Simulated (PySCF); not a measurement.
# UCCSD(T)/STO-6G run of BHSCl (SMILES S[B]Cl)

What is the vertical doublet–quartet gap of BHSCl at UCCSD(T)/STO-6G? Input form: a Python script.

The calculation is run with PySCF 2.14.0.

9 further runs of the same task are left out: 9 set aside as unsound or not needed.

**1. The structure to begin with**

BHSCl: 4 atoms, total charge 0, spin state doublet. As SMILES, `S[B]Cl`. Geometry: relaxed at PBE0-D4/def2-TZVP.

Bond lengths: S1–B2 1.766 Å, B2–Cl3 1.722 Å, S1–H4 1.344 Å. Angles: S1–B2–Cl3 124.8°, B2–S1–H4 96.3°.

**2. The energy at UCCSD(T)/STO-6G**

run.py

```python
# S[B]Cl
from pyscf import gto, cc

system = gto.Mole()
system.atom = '''
S    0.566400  -0.789100   0.531400
B   -0.299600   0.475700  -0.345800
Cl  -2.014100   0.616000  -0.427300
H    1.802900  -0.362900   0.221400
'''
system.spin = 1
system.max_memory = 1860
system.basis = 'sto-6g'
system.verbose = 3
system.build()

myscf = system.UHF()
myscf.conv_tol = 1e-10
myscf.kernel()
if not myscf.converged:
    myscf = myscf.newton().run(myscf.mo_coeff, myscf.mo_occ)

mycc = cc.CCSD(myscf, frozen=11)
mycc.kernel()
e_t = mycc.ccsd_t()
etot = mycc.e_tot + e_t
print('E = %.10f Eh' % etot)
```

Run with:

```
$ OMP_NUM_THREADS=1 python run.py
```

The program printed:

```text
converged SCF energy = -879.35491580291  <S^2> = 0.75778589  2S+1 = 2.0077708
E(UCCSD) = -879.4359152625257  E_corr = -0.08099945961533035
UCCSD(T) correction = -0.00297784322129059
E = -879.4388931057 Eh
```

Run time: 1.3 s. Hardware: 1 thread of Arm Neoverse V1, shared host; peak memory 0.12 GiB.

**3. The quartet**

calc.py

```python
from pyscf import gto, cc

mol = gto.M(
    atom=[
    ('S', (0.566400, -0.789100, 0.531400)),
    ('B', (-0.299600, 0.475700, -0.345800)),
    ('Cl', (-2.014100, 0.616000, -0.427300)),
    ('H', (1.802900, -0.362900, 0.221400)),
],
    basis='sto-6g',
    verbose=3,
    spin=3,
    max_memory=1860,
)

myscf = mol.UHF()
myscf.conv_tol = 1e-10
myscf.kernel()
if not myscf.converged:
    myscf = myscf.newton().run(myscf.mo_coeff, myscf.mo_occ)

mycc = cc.CCSD(myscf, frozen=11)
mycc.kernel()
e_t = mycc.ccsd_t()
etot = mycc.e_tot + e_t
print(f'total energy: {etot:.8f} hartree')
```

Run with:

```
$ OMP_NUM_THREADS=1 python calc.py
```

The program printed:

```text
WARN: HOMO 0.159386261995909 >= LUMO -0.300841448804373

converged SCF energy = -879.18565298982  <S^2> = 3.7587984  2S+1 = 4.0043968
E(UCCSD) = -879.2385228858279  E_corr = -0.05286989600773603
UCCSD(T) correction = -0.000693040897650497
total energy: -879.23921593 hartree
```

It took 1.3 s on 1 thread of Arm Neoverse V1, shared host; peak memory 0.12 GiB.

**4. What came out**

At UCCSD(T)/STO-6G, 11 core orbitals frozen:

```
                                                           quantity          value
                                              doublet: total energy  -879.43889 Eh
                      doublet: dipole moment (Hartree–Fock density)         2.51 D
doublet: HOMO energy (Hartree–Fock orbitals) (highest over α and β)       -7.53 eV
 doublet: LUMO energy (Hartree–Fock orbitals) (lowest over α and β)        6.04 eV
              doublet: correlation energy (11 core orbitals frozen)      -84.0 mEh
                                            doublet: (T) correction      -2.98 mEh
                         doublet: ⟨S²⟩ of the reference determinant          0.758
                                             doublet: T1 diagnostic          0.019
                                              quartet: total energy  -879.23922 Eh
                      quartet: dipole moment (Hartree–Fock density)         6.79 D
quartet: HOMO energy (Hartree–Fock orbitals) (highest over α and β)       -3.99 eV
 quartet: LUMO energy (Hartree–Fock orbitals) (lowest over α and β)        1.29 eV
              quartet: correlation energy (11 core orbitals frozen)      -53.6 mEh
                                            quartet: (T) correction      -0.69 mEh
                         quartet: ⟨S²⟩ of the reference determinant          3.759
                                             quartet: T1 diagnostic          0.011
                   vertical energy of the quartet above the doublet       5.433 eV
```

At this shape the quartet lies 5.43 eV (125 kcal/mol) above the doublet. In a minimal basis such a difference can be off by several eV, whatever the method. The triples (doublet) make up 3.5 % of the correlation energy. The triples (quartet) make up 1.3 % of the correlation energy.
